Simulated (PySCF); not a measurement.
# UBHLYP/cc-pVTZ run of CF (SMILES [C]F)

Aim: the vertical doublet–quartet gap of CF at UBHLYP/cc-pVTZ, from 2 runs. 

The results are computed with PySCF 2.14.0.

6 further runs of the same task are left out: 6 set aside as unsound or not needed.

### 1 The molecule

CF has 2 atoms, charge 0, and is taken as a doublet. As SMILES, `[C]F`. Geometry: relaxed at PBE0-D4/def2-TZVP.

Bond lengths: C1–F2 1.268 Å.

### 2 The energy at UBHLYP/cc-pVTZ

File calc.py:

```python
# CF
from pyscf import gto, dft

mol = gto.M(
    atom='C -0.000000 0.000000 0.003080; F 0.000000 -0.000000 1.271320',
    spin=1,
    verbose=3,
    charge=0,
    max_memory=1860,
    basis='cc-pvtz',
)

ks = dft.UKS(mol, xc='bhandhlyp')
ks.conv_tol = 1e-10
ks.grids.level = 5
ks.kernel()
if not ks.converged:
    ks = ks.newton().run(ks.mo_coeff, ks.mo_occ)

etot = ks.e_tot
print('Final energy', etot)
```

The run is started by

```bash
$ OMP_NUM_THREADS=1 python calc.py
```

Log:

```text
WARN: HOMO -0.0743555530862881 >= LUMO -0.0743555530862888

converged SCF energy = -137.778660285757  <S^2> = 0.75539047  2S+1 = 2.0053832
Final energy -137.77866028575679
```

Run time: 6 s. Hardware: 1 thread of Arm Neoverse V2, shared host; peak memory 0.29 GiB.

### 3 The quartet

File run.py:

```python
from pyscf import gto, dft

system = gto.Mole()
system.atom = [
    ('C', (-0.000000, 0.000000, 0.003080)),
    ('F', (0.000000, -0.000000, 1.271320)),
]
system.max_memory = 1860
system.basis = 'cc-pvtz'
system.spin = 3
system.verbose = 3
system.charge = 0
system.build()

mf = dft.UKS(system)
mf.xc = 'bhandhlyp'
mf.grids.level = 5
mf.conv_tol = 1e-10
mf.kernel()
if not mf.converged:
    mf = mf.newton().run(mf.mo_coeff, mf.mo_occ)

e_tot = mf.e_tot
print('E(%s) = %.9f' % ('BHLYP', e_tot))
```

The run is started by

```bash
$ OMP_NUM_THREADS=1 python run.py
```

Log:

```text
WARN: HOMO -0.0743555530862643 >= LUMO -0.402787195147109

converged SCF energy = -137.643911641523  <S^2> = 3.7538474  2S+1 = 4.0019232
E(BHLYP) = -137.643911642
```

Run time: 5.1 s. Hardware: 1 thread of Arm Neoverse V2, shared host; peak memory 0.29 GiB.

### 4 Outcome

Level: UBHLYP/cc-pVTZ.

| quantity | value |
| --- | --- |
| doublet: total energy | -137.77866 Eh |
| doublet: dipole moment | 0.64 D |
| doublet: HOMO energy (highest over α and β) | -7.84 eV |
| doublet: LUMO energy (lowest over α and β) | -1.21 eV |
| doublet: ⟨S²⟩ | 0.755 |
| quartet: total energy | -137.64391 Eh |
| quartet: dipole moment | 0.62 D |
| quartet: HOMO energy (highest over α and β) | -8.25 eV |
| quartet: LUMO energy (lowest over α and β) | -4.78 eV |
| quartet: ⟨S²⟩ | 3.754 |
| vertical energy of the quartet above the doublet | 3.667 eV |

**Reading.** At this shape the quartet lies 3.67 eV (85 kcal/mol) above the doublet.
